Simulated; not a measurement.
System: fluorosilane, sum formula SiH3F, charge 0, multiplicity 1. 
Geometry from a B3LYP-D3(BJ)/def2-TZVP optimisation:
SMILES: [SiH3]F
```xyz
5

Si    -0.4984     0.0049     0.0640
F      1.0946    -0.0107    -0.1405
H     -0.9841     1.3772    -0.1865
H     -1.0980    -0.9433    -0.8970
H     -0.7911    -0.4059     1.4523
```

Basis-set convergence of Hartree-Fock and CCSD correlation energies (hartree) with the program. Valence correlation only, unless marked. No spin-orbit coupling. Non-relativistic.

| basis | functions | E(HF) | E(corr, CCSD) |
|---|---|---|---|
| def2-SVPD | 71 | -390.00204 | -0.33080 |
| def2-TZVPPD | 139 | -390.23260 | -0.40690 |
| def2-QZVPPD | 241 | -390.24663 | -0.43553 |

Extrapolating the two largest sets (X = 3 and 4) as X^-3: E(corr) = (64·(-0.43553) - 27·(-0.40690))/37 = -0.4564 Eh, an estimate of the basis-set limit. The largest set recovers 95.4 % of it, the smallest 72.5 %.
